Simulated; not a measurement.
**Relative stability**

The two ends of one reaction step of CH$_{6}$N$_{2}$O$_{2}$, closed shell (PBE0-D4/def2-TZVP).

A:

```
11
angstrom
H 0.5779 -0.8558 -0.0386
N 1.1216 -0.0239 -0.2695
C 0.4824 1.1523 -0.2544
O 1.3024 2.1794 -0.5743
O -0.6918 1.3213 0.0093
H -1.4838 -0.7234 0.4454
N -1.1426 -1.6823 0.4772
H 2.0962 -0.0647 -0.4993
H 0.7508 2.9694 -0.5347
H -1.3156 -2.0421 1.4073
H -1.6972 -2.2301 -0.1684
```

B:

```
11
angstrom
H -0.1096 -1.6292 0.2200
N 1.3127 -0.0824 -0.3083
C 0.6257 0.9842 -0.2685
O 1.1249 2.2034 -0.5341
O -0.6575 1.0309 0.0368
H -0.9782 0.0843 0.2269
N -1.1014 -1.5455 0.4504
H 2.2708 0.1248 -0.5650
H 0.4077 2.8403 -0.4359
H -1.2555 -1.9113 1.3808
H -1.6393 -2.0995 -0.2032
```

Basis: def2-TZVPP; cores frozen in the correlated methods. B3LYP uses VWN-RPA correlation.

Problem. Which structure is lower at CCSD(T), and by how much? (An estimate is asked for; the value comes from the calculation.)

Solution. Computed: A, by 0.603 eV (electronic energy, against the other). By their contacts, A is a complex of CH₃NO₂ ([NH2][C]([O])[OH]) + NH₃ and B is a complex of CH₃NO₂ ([NH][C]([OH])[OH]) + NH₃.

All methods give the same order:

```csv
method,E(B) − E(A) (eV)
SPW92,0.484
PBE-D4,0.590
BLYP-D4,0.623
r2SCAN-D4,0.615
B97M-V,0.655
PBE0-D4,0.619
B3LYP-D4,0.645
r2SCAN0-D4,0.633
BHLYP-D4,0.683
CAM-B3LYP-D4,0.646
wB97X-V,0.654
wB97M-V,0.630
B2PLYP,0.654
PBE-QIDH,0.637
RPA on PBE,0.590
HF,0.804
MP2,0.623
CCSD,0.632
CCSD(T),0.603
```

No T1 diagnostic of these runs exceeds 0.013.

Labels in which every atom is bracketed show which atoms are joined, not bond orders.

For scale, one of the runs: CCSD(T)/def2-TZVPP, 239 basis functions, launched by `dft run in.yaml --threads 4 --pin off --events-out ev --progress --plain --max-ram 9574MiB`. Time: 74 s of wall clock on 4 CPU threads of a Oxide Virtual Turin-like; the host was shared. Peak host memory: 5 GiB.
